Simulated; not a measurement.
Input file for the program: U-B3LYP/cc-pVTZ on CH3 (SMILES [CH3]), 2S+1 = 2, a point of a bond scan (R = 1.079 Å).

Input:
```yaml
crystal:
  periodic: [false, false, false]
  atoms:
    - {symbol: C, position_ang: [-0.00000000, -0.00000000, -0.00000000]}
    - {symbol: H, position_ang: [1.06914183, -0.14558749, -0.00231834]}
    - {symbol: H, position_ang: [-0.66064567, -0.85310733, 0.00453146]}
    - {symbol: H, position_ang: [-0.40849616, 0.99869481, -0.00221313]}
basis:
  gaussian:
    orbitals: cc-pVTZ
hamiltonian:
  xc: {name: B3LYP}
magnetization: {spin_polarized: true, initial_magnetization: 1}
```

The head of its log:

```
WARN dft: RAYON_NUM_THREADS=1 ignored (pool sized by the plan → 1); use --threads N
Functional definition: B3LYP
integrals: 0.01 GiB planned
344 factors; their error is unknown
mean field: 0.14 GiB planned
mean field evaluation 1: about -1081.6471 eV, gradient 2.5e1 eV
mean field evaluation 2: about -1081.3827 eV, gradient 2.5e1 eV
```

### Question
What total energy does the run end on?

### Answer
-39.8587 hartree.
